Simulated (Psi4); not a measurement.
# SiO (SMILES O=[Si]) at wB97M-V/def2-TZVPPD, part 2 of 2

Psi4 1.11.

## Step 3: The triplet

Contents of osi.xyz:

```xyz
2
OSi
O     -0.640700     0.231500    -0.324000
Si     0.640700    -0.231500     0.324000
```

Contents of run.py:

```python
import numpy as np
from ase.calculators.psi4 import Psi4
from ase.io import read

atoms = read('osi.xyz')
calc = Psi4(atoms=atoms, method='wb97m-v', basis='def2-TZVPPD', memory='1600MB', num_threads=1, charge=0, multiplicity=3, label='calc', reference='uks')
calc.psi4.set_options({'puream': True, 'e_convergence': 1e-09, 'd_convergence': 1e-08, 'scf_type': 'pk', 'dft_radial_points': 99, 'dft_spherical_points': 590, 'maxiter': 200})
atoms.calc = calc

print(f'energy: {atoms.get_potential_energy():.6f} eV')
```

Command:

```bash
$ python run.py
```

calc.dat:

```text
=> Loading Basis Set <=

    Name: DEF2-TZVPPD
    Role: ORBITAL
    Keyword: BASIS

         ---------------------------------------------------------
                                   SCF
                              UKS Reference
                        1 Threads,   1525 MiB Core
         ---------------------------------------------------------

  ==> Geometry <==

    Molecular point group: c1
    Full point group: C_inf_v

    Geometry (in Angstrom), charge = 0, multiplicity = 3:

       Center              X                  Y                   Z               Mass
    ------------   -----------------  -----------------  -----------------  -----------------
         O           -0.815286163155     0.294582092665    -0.412287680447    15.994914619570
         SI           0.466113836845    -0.168417907335     0.235712319553    27.976926534650

  Running in c1 symmetry.

  Rotational constants: A = ************  B =      0.72773  C =      0.72773 [cm^-1]
  Rotational constants: A = ************  B =  21816.65947  C =  21816.65947 [MHz]
  Nuclear repulsion =   39.283332351226669

  Charge       = 0
  Multiplicity = 3
  Electrons    = 22
  Nalpha       = 12
  Nbeta        = 10

  ==> Algorithm <==

  SCF Algorithm Type is PK.
  DIIS enabled.
  MOM disabled.
  Fractional occupation disabled.
  Guess Type is SAD.
  Energy threshold   = 1.00e-09
  Density threshold  = 1.00e-08
  Integral threshold = 1.00e-12

  ==> Primary Basis <==

  Basis Set: DEF2-TZVPPD
    Blend: DEF2-TZVPPD
    Number of shells: 30
    Number of basis functions: 88
    Number of Cartesian functions: 101
    Spherical Harmonics?: true
    Max angular momentum: 3

  ==> DFT Potential <==

   => LibXC <=

    Version 7.1.2

   => Composite Functional: WB97M-V <=

    wB97M-V Hyb-GGA Exchange-Correlation Functional

    Deriv               =              1
    GGA                 =           TRUE
    Meta                =           TRUE

    Exchange Hybrid     =           TRUE
    MP2 Hybrid          =          FALSE

   => Exchange-Correlation Functionals <=

    1.0000   wB97M-V exchange-correlation functional

   => Exact (HF) Exchange <=

    0.8500            HF,LR [omega = 0.3000]
    0.1500               HF

   => LibXC Density Thresholds  <==

    XC_HYB_MGGA_XC_WB97M_V:  1.00E-13

   => VV10 Non-Local Parameters <=

    VV10 B              =     6.0000E+00
    VV10 C              =     1.0000E-02

   => Molecular Quadrature <=

    Radial Scheme          =       TREUTLER
    Pruning Scheme         =           NONE
    Nuclear Scheme         =       TREUTLER

    Blocking Scheme        =         OCTREE
    BS radius alpha        =              1
    Pruning alpha          =              1
    Radial Points          =             99
    Spherical Points       =            590
    Total Points           =         113631
    Total Blocks           =            936
    Max Points             =            256
    Max Functions          =             87
    Weights Tolerance      =       1.00E-15

  ==> Integral Setup <==

  Using in-core PK algorithm.
   Calculation information:
      Number of atoms:                   2
      Number of AO shells:              30
      Number of primitives:             52
      Number of atomic orbitals:       101
      Number of basis functions:        88

      Integral cutoff                 1.00e-12
      Number of threads:                 1

  Performing in-core PK
  Using 23008458 doubles for integral storage.
  We computed 106460 shell quartets total.
  Whereas there are 108345 unique shell quartets.

  Computing range-separated integrals for PK
  We computed 106460 wK shell quartets total.
  Whereas there are 108345 wK unique shell quartets.

  ==> DiskJK: Disk-Based J/K Matrices <==

    J tasked:                  Yes
    K tasked:                  Yes
    wK tasked:                 Yes
    Omega:               3.000E-01
    Memory [MiB]:              500
    Schwarz Cutoff:          1E-12

  Cached 100.0% of DFT collocation blocks in 0.629 [GiB].

  Minimum eigenvalue in the overlap matrix is 5.3048614697E-04.
  Reciprocal condition number of the overlap matrix is 1.0148901106E-04.
    Using symmetric orthogonalization.

  ==> Pre-Iterations <==

  SCF Guess: Superposition of Atomic Densities via on-the-fly atomic UHF (no occupation information).

   -------------------------
    Irrep   Nso     Nmo
   -------------------------
     A         88      88
   -------------------------
    Total      88      88
   -------------------------

  ==> Iterations <==

                        Total Energy        Delta E     RMS |[F,P]|

   @UKS iter SAD:  -363.91695649615770   -3.63917e+02   0.00000e+00
   @UKS iter   1:  -364.31186274663219   -3.94906e-01   9.05124e-03 DIIS/ADIIS
   @UKS iter   2:  -363.20931209999850    1.10255e+00   1.97364e-02 DIIS/ADIIS
   @UKS iter   3:  -364.57006493883677   -1.36075e+00   1.05788e-03 DIIS/ADIIS
   @UKS iter   4:  -364.57309764768183   -3.03271e-03   5.26257e-04 DIIS/ADIIS
   @UKS iter   5:  -364.57416635673735   -1.06871e-03   2.39074e-04 DIIS/ADIIS
   @UKS iter   6:  -364.57459874373103   -4.32387e-04   9.28088e-05 DIIS
   @UKS iter   7:  -364.57478410680142   -1.85363e-04   4.12789e-05 DIIS
   @UKS iter   8:  -364.57486461618288   -8.05094e-05   1.78868e-05 DIIS
   @UKS iter   9:  -364.57487312092911   -8.50475e-06   5.54884e-06 DIIS
   @UKS iter  10:  -364.57487353193204   -4.11003e-07   1.16516e-06 DIIS
   @UKS iter  11:  -364.57487356065275   -2.87207e-08   7.62542e-07 DIIS
   @UKS iter  12:  -364.57487357007807   -9.42532e-09   1.77396e-07 DIIS
   @UKS iter  13:  -364.57487357086075   -7.82677e-10   3.87803e-08 DIIS
   @UKS iter  14:  -364.57487357090065   -3.99041e-11   1.18196e-08 DIIS
   @UKS iter  15:  -364.57487357090264   -1.98952e-12   2.63959e-09 DIIS
  Energy and wave function converged.

  ==> Post-Iterations <==

   Electrons on quadrature grid:
      Nalpha   =   11.9999999921 ; deviation = -7.895e-09
      Nbeta    =    9.9999999935 ; deviation = -6.496e-09
      Ntotal   =   21.9999999856 ; deviation = -1.439e-08

   @Spin Contamination Metric:   6.995232124E-03
   @S^2 Expected:                2.000000000E+00
   @S^2 Observed:                2.006995232E+00
   @S   Expected:                1.000000000E+00
   @S   Observed:                1.000000000E+00

    Orbital Energies [Eh]
    ---------------------

    Alpha Occupied:

       1A    -66.474111     2A    -19.358559     3A     -5.505308
       4A     -3.820712     5A     -3.820542     6A     -3.818824
       7A     -1.115550     8A     -0.599047     9A     -0.483214
      10A     -0.472429    11A     -0.465178    12A     -0.241779

    Alpha Virtual:

      13A     -0.026358    14A      0.038996    15A      0.053054
      16A      0.106330    17A      0.110798    18A      0.112805
      19A      0.119897    20A      0.121569    21A      0.153109
      22A      0.154563    23A      0.195056    24A      0.271991
      25A      0.309514    26A      0.312131    27A      0.315489
      28A      0.349665    29A      0.354046    30A      0.422465
      31A      0.423284    32A      0.430068    33A      0.493372
      34A      0.494169    35A      0.574827    36A      0.574925
      37A      0.657436    38A      0.677764    39A      0.802005
      40A      0.802910    41A      0.868650    42A      0.990851
      43A      1.011037    44A      1.023850    45A      1.026822
      46A      1.035142    47A      1.040256    48A      1.040590
      49A      1.124777    50A      1.126716    51A      1.153973
      52A      1.208717    53A      1.225211    54A      1.437045
      55A      1.482538    56A      1.506463    57A      1.599699
      58A      1.847727    59A      1.847866    60A      2.155846
      61A      2.158833    62A      2.350878    63A      2.881888
      64A      2.885842    65A      3.098429    66A      3.809371
      67A      4.412284    68A      4.414003    69A      4.479758
      70A      4.482696    71A      4.637218    72A      5.237305
      73A      5.237318    74A      5.286526    75A      5.286589
      76A      5.408557    77A      5.409366    78A      5.504701
      79A      6.230391    80A      6.237858    81A      6.483910
      82A      6.484087    83A      6.673731    84A      6.714561
      85A      6.716787    86A      6.988185    87A     11.370794
      88A     44.034174

    Beta Occupied:

       1A    -66.467825     2A    -19.344211     3A     -5.498501
       4A     -3.815997     5A     -3.809898     6A     -3.805690
       7A     -1.080436     8A     -0.514065     9A     -0.456285
      10A     -0.444851

    Beta Virtual:

      11A     -0.155022    12A     -0.000079    13A      0.024252
      14A      0.042903    15A      0.063061    16A      0.108582
      17A      0.113718    18A      0.119699    19A      0.123129
      20A      0.127542    21A      0.152504    22A      0.168796
      23A      0.210486    24A      0.281789    25A      0.320156
      26A      0.337223    27A      0.345157    28A      0.381081
      29A      0.382674    30A      0.429381    31A      0.447746
      32A      0.468103    33A      0.501839    34A      0.502665
      35A      0.577074    36A      0.582650    37A      0.667533
      38A      0.704217    39A      0.805737    40A      0.818640
      41A      0.880959    42A      1.009531    43A      1.059773
      44A      1.076812    45A      1.081361    46A      1.083546
      47A      1.085965    48A      1.086559    49A      1.180902
      50A      1.186768    51A      1.204054    52A      1.266561
      53A      1.295696    54A      1.506377    55A      1.537020
      56A      1.558732    57A      1.670704    58A      1.860638
      59A      1.860730    60A      2.185761    61A      2.198668
      62A      2.383208    63A      2.899253    64A      2.912488
      65A      3.136923    66A      3.841779    67A      4.429109
      68A      4.429996    69A      4.490877    70A      4.503942
      71A      4.661780    72A      5.250477    73A      5.250478
      74A      5.314386    75A      5.314527    76A      5.443692
      77A      5.454439    78A      5.549761    79A      6.253909
      80A      6.272868    81A      6.510611    82A      6.510645
      83A      6.710163    84A      6.764790    85A      6.776670
      86A      7.052719    87A     11.385906    88A     44.046700

    Final Occupation by Irrep:
              A
    DOCC [    10 ]
    SOCC [     2 ]
    NA   [    12 ]
    NB   [    10 ]

  @UKS Final Energy:  -364.57487357090264

   => Energetics <=

    Nuclear Repulsion Energy =             39.2833323512266688
    One-Electron Energy =                -582.3569691422358119
    Two-Electron Energy =                 200.6532950710942202
    DFT Exchange-Correlation Energy =     -22.2474704474386868
    Empirical Dispersion Energy =           0.0000000000000000
    VV10 Nonlocal Energy =                  0.0929385964509371
    Total Energy =                       -364.5748735709025823

  UHF NO Occupations:
  HONO-2 :   10  A 1.9974962
  HONO-1 :   11  A 1.0000000
  HONO-0 :   12  A 1.0000000
  LUNO+0 :   13  A 0.0025038
  LUNO+1 :   14  A 0.0007149
  LUNO+2 :   15  A 0.0002116
  LUNO+3 :   16  A 0.0000661

Computation Completed

Properties will be evaluated at   0.000000,   0.000000,   0.000000 [a0]

Properties computed using the SCF density matrix

 Multipole Moments:

 ------------------------------------------------------------------------------------
     Multipole            Electronic (a.u.)      Nuclear  (a.u.)        Total (a.u.)
 ------------------------------------------------------------------------------------

 L = 1.  Multiply by 2.5417464519 to convert [e a0] to [Debye]
 Dipole X            :          0.8385997            0.0062444            0.8448442
 Dipole Y            :         -0.3030058           -0.0022563           -0.3052621
 Dipole Z            :          0.4240773            0.0031578            0.4272351
 Magnitude           :                                                    0.9947243

 ------------------------------------------------------------------------------------

	total time  =         31 seconds =       0.52 minutes
```

The script printed:

```text
energy: -9920.587620 eV
```

It took 34 s on 1 thread of AMD EPYC 7R43 (Zen 3), shared host; peak memory 1 GiB.

## Step 4: Outcome

The summary covers parts 1 to 2.

Level: wB97M-V/def2-TZVPPD.

| quantity | value |
| --- | --- |
| singlet: total energy | -364.73770 Eh |
| singlet: dipole moment | 3.34 D |
| singlet: HOMO energy | -11.07 eV |
| singlet: LUMO energy | -0.05 eV |
| singlet: HOMO–LUMO gap | 11.02 eV |
| triplet: total energy | -364.57487 Eh |
| triplet: dipole moment | 2.53 D |
| triplet: HOMO energy (highest over α and β) | -6.58 eV |
| triplet: LUMO energy (lowest over α and β) | -4.22 eV |
| triplet: ⟨S²⟩ | 2.007 |
| vertical energy of the triplet above the singlet | 4.431 eV |

In words: At this shape the triplet lies 4.43 eV (428 kJ/mol) above the singlet.
